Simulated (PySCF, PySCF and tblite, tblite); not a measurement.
# 3-pentanone (C5H10O): conformers and averaged spectra, part 3 of 4

PySCF and tblite. Atoms count from 0.

## 12. Couplings, conformer 1: B3LYP/6-31G*+pcJ-1

What the job is given:

```
{"job": {"xc": "B3LYP", "basis": {"default": "6-31G*", "H": "pcJ-1"}, "nuclei": ["H", "F", "P", "Si", "B"], "kind": "j"}, "charge": 0, "multiplicity": 1}
C     -2.514735     0.357523    -0.305633
C     -1.237385    -0.438344    -0.538476
C     -0.005261     0.288007    -0.031743
O     -0.024889     1.433847     0.334434
C      1.253730    -0.559009    -0.027577
C      2.503146     0.263162     0.259124
H     -2.437809     1.332417    -0.779772
H     -2.672428     0.513066     0.758643
H     -3.373577    -0.168356    -0.715200
H     -1.295217    -1.415877    -0.055008
H     -1.095497    -0.613190    -1.608641
H      1.337976    -1.071686    -0.988173
H      1.127071    -1.327104     0.740504
H      2.648363     1.010312    -0.517022
H      2.398121     0.781304     1.208678
H      3.381317    -0.376373     0.300255
```

Log:

```text
coarse grid: 12720 points
cycle   1  E = -271.6789737143  dE =  5.873e-01  |g| = 8.721e-01  |ddm| = 3.249e+00
cycle   2  E = -271.1844158112  dE =  4.946e-01  |g| = 1.780e+00  |ddm| = 2.598e+00
cycle   3  E = -271.8316796788  dE = -6.473e-01  |g| = 2.332e-01  |ddm| = 2.040e+00
cycle   4  E = -271.8443700467  dE = -1.269e-02  |g| = 6.300e-02  |ddm| = 2.493e-01
cycle   5  E = -271.8452898550  dE = -9.198e-04  |g| = 9.547e-03  |ddm| = 5.412e-02
cycle   6  E = -271.8453098185  dE = -1.996e-05  |g| = 2.972e-03  |ddm| = 1.111e-02
cycle   7  E = -271.8453117196  dE = -1.901e-06  |g| = 8.608e-04  |ddm| = 3.873e-03
final grid: 120968 points
cycle   8  E = -271.7972597266  dE = -3.794e-05  |g| = 7.655e-03  |ddm| = 2.374e-02
cycle   9  E = -271.7972411103  dE =  1.862e-05  |g| = 1.214e-02  |ddm| = 1.533e-02
cycle  10  E = -271.7972727080  dE = -3.160e-05  |g| = 2.697e-03  |ddm| = 1.065e-02
cycle  11  E = -271.7972741669  dE = -1.459e-06  |g| = 1.155e-04  |ddm| = 2.237e-03
cycle  12  E = -271.7972741692  dE = -2.316e-09  |g| = 6.588e-05  |ddm| = 1.766e-04
cycle  13  E = -271.7972741703  dE = -1.064e-09  |g| = 1.253e-05  |ddm| = 7.621e-05
cycle  14  E = -271.7972741703  dE = -3.843e-11  |g| = 1.676e-06  |ddm| = 1.477e-05
converged SCF energy = -271.7972741703

Indirect spin-spin couplings (Hz)
  i      j    bonds     total        FC       PSO       DSO        SD
  6 H    7 H    2    -14.625   -14.178     2.031    -2.477         -
  6 H    8 H    2    -13.522   -12.977     2.191    -2.736         -
  6 H    9 H    3     14.186    15.092     1.925    -2.830         -
  6 H   10 H    3      3.695     3.800     0.358    -0.463         -
  6 H   11 H    5     -0.207     0.035     0.549    -0.790         -
  6 H   12 H    5     -0.151     0.208     0.809    -1.168         -
  6 H   14 H    6     -0.192     0.002     0.436    -0.630         -
  6 H   15 H    6     -0.249     0.018     0.626    -0.893         -
  7 H    8 H    2    -13.408   -12.864     2.198    -2.742         -
  7 H    9 H    3      3.914     4.024     0.342    -0.452         -
  7 H   10 H    3     13.921    14.830     1.928    -2.837         -
  7 H   11 H    5     -0.252     0.079     0.782    -1.113         -
  7 H   12 H    5      0.164     0.262     0.192    -0.290         -
  7 H   13 H    6     -0.235    -0.002     0.532    -0.765         -
  7 H   15 H    6     -0.233     0.012     0.579    -0.824         -
  8 H    9 H    3      3.145     3.292     0.405    -0.552         -
  8 H   10 H    3      4.091     4.206     0.349    -0.464         -
  8 H   11 H    5     -0.224    -0.017     0.595    -0.802         -
  8 H   12 H    5     -0.260    -0.027     0.618    -0.851         -
  8 H   13 H    6     -0.234     0.011     0.580    -0.825         -
  8 H   14 H    6     -0.248     0.018     0.626    -0.892         -
  9 H   10 H    2    -19.184   -18.981     1.848    -2.051         -
  9 H   11 H    4     -0.158    -0.324    -0.172     0.337         -
  9 H   12 H    4      1.886     1.414    -1.009     1.481         -
  9 H   13 H    5     -0.251     0.079     0.781    -1.112         -
  9 H   14 H    5     -0.207     0.035     0.548    -0.790         -
  9 H   15 H    5     -0.224    -0.017     0.594    -0.801         -
 10 H   11 H    4      1.885     1.415    -1.006     1.477         -
 10 H   12 H    4      0.658     0.869     0.660    -0.871         -
 10 H   13 H    5      0.165     0.262     0.194    -0.291         -
 10 H   14 H    5     -0.152     0.208     0.809    -1.168         -
 10 H   15 H    5     -0.260    -0.027     0.620    -0.853         -
 11 H   12 H    2    -19.187   -18.984     1.848    -2.051         -
 11 H   13 H    3      3.953     4.062     0.338    -0.447         -
 11 H   14 H    3     14.185    15.090     1.925    -2.830         -
 11 H   15 H    3      3.110     3.259     0.409    -0.558         -
 12 H   13 H    3     13.915    14.824     1.928    -2.837         -
 12 H   14 H    3      3.653     3.759     0.362    -0.468         -
 12 H   15 H    3      4.131     4.244     0.345    -0.458         -
 13 H   14 H    2    -14.626   -14.179     2.031    -2.477         -
 13 H   15 H    2    -13.407   -12.863     2.199    -2.743         -
 14 H   15 H    2    -13.528   -12.983     2.190    -2.735         -
```

It took 19 s on 1 thread of Intel Xeon Platinum 8488C, shared host; peak memory 0.89 GiB.

Key values: HOMO -6.69 eV, LUMO -0.25 eV; dipole 2.54 D.

## 13. Couplings, conformer 2: B3LYP/6-31G*+pcJ-1

What the job is given:

```
{"job": {"xc": "B3LYP", "basis": {"default": "6-31G*", "H": "pcJ-1"}, "nuclei": ["H", "F", "P", "Si", "B"], "kind": "j"}, "charge": 0, "multiplicity": 1}
C     -2.120952    -0.021585    -0.524924
C     -1.232131    -0.916322     0.342605
C      0.219421    -0.710723    -0.046441
O      0.757597    -1.376200    -0.893246
C      0.918380     0.405649     0.699321
C      2.261816     0.769394     0.082177
H     -1.960899    -0.242593    -1.577467
H     -1.898470     1.029463    -0.354195
H     -3.168277    -0.194032    -0.289411
H     -1.381527    -0.677552     1.396180
H     -1.497420    -1.959731     0.166407
H      1.056437     0.063520     1.729430
H      0.257434     1.274233     0.733458
H      2.897930    -0.110223     0.030556
H      2.121833     1.142513    -0.929358
H      2.761230     1.533131     0.673173
```

Log:

```text
coarse grid: 12720 points
cycle   1  E = -271.6802142790  dE =  5.836e-01  |g| = 8.679e-01  |ddm| = 3.237e+00
cycle   2  E = -271.2042094364  dE =  4.760e-01  |g| = 1.757e+00  |ddm| = 2.547e+00
cycle   3  E = -271.8297111280  dE = -6.255e-01  |g| = 2.375e-01  |ddm| = 1.988e+00
cycle   4  E = -271.8429264383  dE = -1.322e-02  |g| = 6.384e-02  |ddm| = 2.516e-01
cycle   5  E = -271.8438687771  dE = -9.423e-04  |g| = 1.056e-02  |ddm| = 5.499e-02
cycle   6  E = -271.8438928485  dE = -2.407e-05  |g| = 3.561e-03  |ddm| = 1.195e-02
cycle   7  E = -271.8438957061  dE = -2.858e-06  |g| = 9.036e-04  |ddm| = 4.441e-03
final grid: 120968 points
cycle   8  E = -271.7950621434  dE = -4.103e-05  |g| = 7.784e-03  |ddm| = 2.467e-02
cycle   9  E = -271.7950434657  dE =  1.868e-05  |g| = 1.212e-02  |ddm| = 1.514e-02
cycle  10  E = -271.7950757021  dE = -3.224e-05  |g| = 2.805e-03  |ddm| = 1.069e-02
cycle  11  E = -271.7950772472  dE = -1.545e-06  |g| = 1.547e-04  |ddm| = 2.297e-03
cycle  12  E = -271.7950772516  dE = -4.359e-09  |g| = 7.885e-05  |ddm| = 2.147e-04
cycle  13  E = -271.7950772532  dE = -1.554e-09  |g| = 1.476e-05  |ddm| = 9.591e-05
cycle  14  E = -271.7950772532  dE = -5.332e-11  |g| = 2.884e-06  |ddm| = 1.633e-05
converged SCF energy = -271.7950772532

Indirect spin-spin couplings (Hz)
  i      j    bonds     total        FC       PSO       DSO        SD
  6 H    7 H    2    -13.436   -12.932     2.051    -2.555         -
  6 H    8 H    2    -14.084   -13.528     2.163    -2.718         -
  6 H    9 H    3     15.344    16.242     1.926    -2.823         -
  6 H   10 H    3      4.089     4.159     0.353    -0.423         -
  6 H   11 H    5     -0.444    -0.046     0.932    -1.330         -
  6 H   13 H    6     -0.220    -0.004     0.478    -0.693         -
  6 H   15 H    6     -0.233     0.006     0.563    -0.801         -
  7 H    8 H    2    -14.121   -13.589     2.152    -2.683         -
  7 H    9 H    3      4.232     4.298     0.331    -0.396         -
  7 H   10 H    3     15.274    16.171     1.921    -2.818         -
  7 H   12 H    5      0.623    -0.133    -1.804     2.561         -
  7 H   13 H    6     -0.203     0.035     0.551    -0.788         -
  8 H    9 H    3      4.559     4.692     0.396    -0.528         -
  8 H   10 H    3      4.940     5.040     0.331    -0.431         -
  8 H   11 H    5     -0.244     0.040     0.746    -1.029         -
  8 H   13 H    6     -0.244     0.066     0.741    -1.051         -
  8 H   14 H    6     -0.233     0.000     0.546    -0.780         -
  8 H   15 H    6     -0.172     0.090     0.651    -0.913         -
  9 H   10 H    2    -10.472   -10.109     1.904    -2.268         -
  9 H   11 H    4      1.374     0.927    -0.920     1.368         -
  9 H   13 H    5     -0.280    -0.009     0.639    -0.911         -
  9 H   14 H    5     -0.322    -0.014     0.741    -1.049         -
  9 H   15 H    5     -0.167     0.031     0.578    -0.776         -
 10 H   11 H    4     -0.720    -0.426     0.699    -0.994         -
 10 H   12 H    4      0.536     1.055     1.147    -1.666         -
 10 H   13 H    5     -0.357    -0.058     0.640    -0.938         -
 10 H   14 H    5     -0.290     0.067     0.783    -1.140         -
 11 H   12 H    2    -19.451   -19.275     1.795    -1.972         -
 11 H   13 H    3      3.499     3.607     0.373    -0.481         -
 11 H   14 H    3     13.770    14.674     1.920    -2.823         -
 11 H   15 H    3      4.220     4.328     0.334    -0.442         -
 12 H   13 H    3     14.140    15.034     1.901    -2.794         -
 12 H   14 H    3      3.980     4.067     0.290    -0.378         -
 12 H   15 H    3      3.033     3.173     0.387    -0.527         -
 13 H   14 H    2    -14.688   -14.241     2.022    -2.469         -
 13 H   15 H    2    -13.560   -13.015     2.186    -2.730         -
 14 H   15 H    2    -13.389   -12.849     2.192    -2.732         -
```

Run time: 20 s. Hardware: 1 thread of Intel Xeon Platinum 8488C, shared host; peak memory 0.91 GiB.

This run: HOMO -6.60 eV, LUMO -0.29 eV; dipole 2.62 D.

## 14. Couplings, conformer 3: B3LYP/6-31G*+pcJ-1

What the job is given:

```
{"job": {"xc": "B3LYP", "basis": {"default": "6-31G*", "H": "pcJ-1"}, "nuclei": ["H", "F", "P", "Si", "B"], "kind": "j"}, "charge": 0, "multiplicity": 1}
C     -2.124236    -0.335145    -0.525558
C     -1.018178     0.705192    -0.330334
C     -0.132620     0.282953     0.822769
O     -0.312627     0.669428     1.949503
C      0.995610    -0.658934     0.459426
C      2.207445     0.156664     0.001247
H     -2.712360    -0.431389     0.383875
H     -1.704650    -1.308631    -0.769806
H     -2.783524    -0.031167    -1.334978
H     -0.430701     0.793605    -1.244710
H     -1.470711     1.669612    -0.094872
H      0.682729    -1.332967    -0.338473
H      1.268313    -1.241670     1.340462
H      2.522752     0.834451     0.790733
H      3.034984    -0.506902    -0.237519
H      1.970177     0.743845    -0.883176
```

Log:

```text
coarse grid: 12720 points
cycle   1  E = -271.6807457747  dE =  5.771e-01  |g| = 8.626e-01  |ddm| = 3.225e+00
cycle   2  E = -271.2296878539  dE =  4.511e-01  |g| = 1.726e+00  |ddm| = 2.393e+00
cycle   3  E = -271.8267646339  dE = -5.971e-01  |g| = 2.404e-01  |ddm| = 1.846e+00
cycle   4  E = -271.8404132106  dE = -1.365e-02  |g| = 6.310e-02  |ddm| = 2.506e-01
cycle   5  E = -271.8413369129  dE = -9.237e-04  |g| = 1.044e-02  |ddm| = 5.318e-02
cycle   6  E = -271.8413594296  dE = -2.252e-05  |g| = 3.873e-03  |ddm| = 1.105e-02
cycle   7  E = -271.8413628901  dE = -3.461e-06  |g| = 8.121e-04  |ddm| = 4.704e-03
final grid: 120968 points
cycle   8  E = -271.7925465791  dE = -3.547e-05  |g| = 8.272e-03  |ddm| = 2.307e-02
cycle   9  E = -271.7925218871  dE =  2.469e-05  |g| = 1.352e-02  |ddm| = 1.627e-02
cycle  10  E = -271.7925618679  dE = -3.998e-05  |g| = 2.925e-03  |ddm| = 1.147e-02
cycle  11  E = -271.7925635550  dE = -1.687e-06  |g| = 1.593e-04  |ddm| = 2.277e-03
cycle  12  E = -271.7925635599  dE = -4.835e-09  |g| = 8.068e-05  |ddm| = 2.333e-04
cycle  13  E = -271.7925635615  dE = -1.633e-09  |g| = 1.540e-05  |ddm| = 9.991e-05
cycle  14  E = -271.7925635615  dE = -5.946e-11  |g| = 2.451e-06  |ddm| = 1.765e-05
converged SCF energy = -271.7925635615

Indirect spin-spin couplings (Hz)
  i      j    bonds     total        FC       PSO       DSO        SD
  6 H    7 H    2    -13.536   -13.032     2.054    -2.559         -
  6 H    8 H    2    -14.000   -13.441     2.165    -2.724         -
  6 H    9 H    3     15.312    16.200     1.907    -2.795         -
  6 H   10 H    3      4.267     4.329     0.334    -0.396         -
  6 H   12 H    5     -0.153     0.019     0.377    -0.549         -
  6 H   13 H    6     -0.273     0.004     0.656    -0.933         -
  6 H   14 H    6     -0.247     0.038     0.708    -0.992         -
  6 H   15 H    6     -0.201     0.057     0.641    -0.899         -
  7 H    8 H    2    -14.150   -13.618     2.150    -2.682         -
  7 H    9 H    3      3.972     4.032     0.316    -0.376         -
  7 H   10 H    3     15.276    16.168     1.916    -2.808         -
  7 H   11 H    5      0.607    -0.143    -1.780     2.530         -
  7 H   13 H    6     -0.201     0.057     0.641    -0.899         -
  8 H    9 H    3      5.053     5.158     0.348    -0.453         -
  8 H   10 H    3      4.586     4.694     0.339    -0.447         -
  8 H   13 H    6     -0.247     0.038     0.708    -0.992         -
  8 H   14 H    6     -0.432    -0.182     0.625    -0.875         -
  9 H   10 H    2    -10.451   -10.109     1.854    -2.197         -
  9 H   12 H    4      0.662     1.165     1.141    -1.644         -
  9 H   15 H    5      0.609    -0.139    -1.777     2.525         -
 10 H   11 H    4      0.660     1.163     1.141    -1.644         -
 10 H   12 H    4      0.643     1.230     1.268    -1.855         -
 10 H   13 H    5     -0.154     0.019     0.378    -0.551         -
 11 H   12 H    2    -10.464   -10.123     1.854    -2.196         -
 11 H   13 H    3     15.310    16.197     1.907    -2.795         -
 11 H   14 H    3      5.035     5.141     0.349    -0.455         -
 11 H   15 H    3      3.983     4.043     0.316    -0.376         -
 12 H   13 H    3      4.258     4.320     0.335    -0.398         -
 12 H   14 H    3      4.604     4.710     0.338    -0.445         -
 12 H   15 H    3     15.277    16.170     1.916    -2.808         -
 13 H   14 H    2    -14.014   -13.455     2.165    -2.723         -
 13 H   15 H    2    -13.541   -13.037     2.055    -2.559         -
 14 H   15 H    2    -14.151   -13.619     2.150    -2.682         -
```

Wall time 19 s (1 thread of Intel Xeon Platinum 8488C, shared host); peak memory 0.91 GiB.

Key values: HOMO -6.50 eV, LUMO -0.35 eV; dipole 2.71 D.

## 15. Couplings, conformer 4: B3LYP/6-31G*+pcJ-1

What the job is given:

```
{"job": {"xc": "B3LYP", "basis": {"default": "6-31G*", "H": "pcJ-1"}, "nuclei": ["H", "F", "P", "Si", "B"], "kind": "j"}, "charge": 0, "multiplicity": 1}
C     -1.758688    -0.528067     0.492925
C     -1.154709     0.635458    -0.290953
C      0.146481     1.145592     0.293179
O      0.295390     2.307223     0.580918
C      1.252570     0.131037     0.497221
C      1.607619    -0.639362    -0.772994
H     -1.894174    -0.252207     1.536324
H     -1.128193    -1.411932     0.445339
H     -2.731817    -0.783071     0.079247
H     -0.966410     0.327635    -1.321973
H     -1.857381     1.470770    -0.311634
H      0.936593    -0.566409     1.276224
H      2.130505     0.668199     0.861373
H      0.784018    -1.267027    -1.102588
H      1.863134     0.049873    -1.574701
H      2.467464    -1.278768    -0.586760
```

Log:

```text
coarse grid: 12720 points
cycle   1  E = -271.6779171778  dE =  5.810e-01  |g| = 8.664e-01  |ddm| = 3.230e+00
cycle   2  E = -271.2315908961  dE =  4.463e-01  |g| = 1.720e+00  |ddm| = 2.501e+00
cycle   3  E = -271.8257913285  dE = -5.942e-01  |g| = 2.417e-01  |ddm| = 1.938e+00
cycle   4  E = -271.8394935931  dE = -1.370e-02  |g| = 6.374e-02  |ddm| = 2.546e-01
cycle   5  E = -271.8404356883  dE = -9.421e-04  |g| = 1.088e-02  |ddm| = 5.820e-02
cycle   6  E = -271.8404605187  dE = -2.483e-05  |g| = 3.850e-03  |ddm| = 1.209e-02
cycle   7  E = -271.8404638848  dE = -3.366e-06  |g| = 8.306e-04  |ddm| = 5.010e-03
final grid: 120968 points
cycle   8  E = -271.7919043904  dE = -4.968e-05  |g| = 8.049e-03  |ddm| = 2.720e-02
cycle   9  E = -271.7918833672  dE =  2.102e-05  |g| = 1.268e-02  |ddm| = 1.584e-02
cycle  10  E = -271.7919188986  dE = -3.553e-05  |g| = 2.932e-03  |ddm| = 1.128e-02
cycle  11  E = -271.7919205759  dE = -1.677e-06  |g| = 2.235e-04  |ddm| = 2.384e-03
cycle  12  E = -271.7919205865  dE = -1.065e-08  |g| = 8.186e-05  |ddm| = 3.145e-04
cycle  13  E = -271.7919205881  dE = -1.627e-09  |g| = 2.064e-05  |ddm| = 1.094e-04
cycle  14  E = -271.7919205882  dE = -1.070e-10  |g| = 3.219e-06  |ddm| = 2.445e-05
converged SCF energy = -271.7919205882

Indirect spin-spin couplings (Hz)
  i      j    bonds     total        FC       PSO       DSO        SD
  6 H    7 H    2    -13.033   -12.548     2.034    -2.518         -
  6 H    8 H    2    -14.459   -13.934     2.144    -2.670         -
  6 H    9 H    3     15.949    16.826     1.901    -2.778         -
  6 H   10 H    3      3.331     3.464     0.410    -0.544         -
  6 H   11 H    5      0.364     0.036    -0.803     1.131         -
  6 H   12 H    5     -0.280    -0.022     0.608    -0.866         -
  6 H   13 H    6     -0.185    -0.009     0.412    -0.588         -
  6 H   15 H    6     -0.242     0.021     0.654    -0.917         -
  7 H    8 H    2    -14.421   -13.931     2.103    -2.593         -
  7 H    9 H    3      5.231     5.253     0.208    -0.230         -
  7 H   10 H    3     15.457    16.331     1.883    -2.756         -
  7 H   11 H    5      0.693    -0.016    -1.652     2.361         -
  7 H   12 H    5     -0.291     0.005     0.735    -1.031         -
  7 H   13 H    6      0.570    -0.156    -1.787     2.513         -
  7 H   14 H    6     -0.185    -0.009     0.411    -0.587         -
  8 H    9 H    3      4.366     4.498     0.396    -0.528         -
  8 H   10 H    3      4.828     4.890     0.233    -0.295         -
  8 H   11 H    5      0.487     0.762     0.694    -0.968         -
  8 H   12 H    5     -0.562    -0.112     1.078    -1.529         -
  8 H   14 H    6     -0.241     0.021     0.652    -0.914         -
  8 H   15 H    6     -0.320    -0.033     0.721    -1.009         -
  9 H   10 H    2    -14.744   -14.483     1.775    -2.036         -
  9 H   11 H    4     -0.725    -0.442     0.652    -0.934         -
  9 H   12 H    4     -0.762    -0.278     1.042    -1.526         -
  9 H   13 H    5      0.693    -0.018    -1.656     2.366         -
  9 H   14 H    5      0.367     0.036    -0.810     1.141         -
  9 H   15 H    5      0.496     0.771     0.694    -0.969         -
 10 H   11 H    4     -0.758    -0.275     1.042    -1.525         -
 10 H   12 H    4      0.740     1.311     1.221    -1.792         -
 10 H   13 H    5     -0.290     0.007     0.736    -1.032         -
 10 H   14 H    5     -0.280    -0.023     0.608    -0.865         -
 10 H   15 H    5     -0.563    -0.112     1.079    -1.530         -
 11 H   12 H    2    -14.700   -14.438     1.777    -2.039         -
 11 H   13 H    3      5.259     5.280     0.207    -0.228         -
 11 H   14 H    3     15.949    16.825     1.902    -2.778         -
 11 H   15 H    3      4.332     4.466     0.400    -0.534         -
 12 H   13 H    3     15.463    16.337     1.883    -2.757         -
 12 H   14 H    3      3.315     3.449     0.412    -0.546         -
 12 H   15 H    3      4.846     4.909     0.235    -0.297         -
 13 H   14 H    2    -13.041   -12.557     2.032    -2.516         -
 13 H   15 H    2    -14.425   -13.936     2.103    -2.592         -
 14 H   15 H    2    -14.449   -13.923     2.144    -2.670         -
```

Run time: 19 s. Hardware: 1 thread of Intel Xeon Platinum 8488C, shared host; peak memory 0.91 GiB.

In short: HOMO -6.48 eV, LUMO -0.29 eV; dipole 2.86 D.

[end of part 3 of 4]
